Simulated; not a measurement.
# Rock-salt NaCl: TA phonon frequency at X by level of theory

No measured value is used here.

```
level (code)     value (cm⁻¹)  cell (Å³/atom)
---------------  ------------  --------------
LDA               82           20.39
PBE       (withheld)           23.10
PBEsol            81           21.97
r²SCAN            87           22.04
```

What belongs in the gaps?


- PBE, value (cm⁻¹): 83

Each level is taken at its own relaxed cell. Cutoffs differ between the levels. The program's density-functional and Hartree–Fock values are scalar-relativistic unless marked +SOC, with PAW data made under PBE.
